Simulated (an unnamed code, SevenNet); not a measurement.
For PdS (P4₂/m, No. 84), the machine-learned potential SevenNet-l3i5 (trained on PBE and PBE+U data) gives:

lattice constant a: 6.525 Å
c axis length: 6.684 Å

### Question
What does PBE (PAW; the unnamed code) give for the same quantities?

### Answer

- lattice constant a: 6.511 Å (decreases by 0.2 %)
- lattice parameter c: 6.669 Å (shrinks by 0.2 %)

Changes are worked out from the printed values.

Unless a cell is named, each level is at its own relaxed cell (SevenNet-l3i5 17.79, PBE 17.67 Å³/atom).

The unnamed code's density-functional and Hartree–Fock values are scalar-relativistic unless marked +SOC, with PAW data made under PBE.
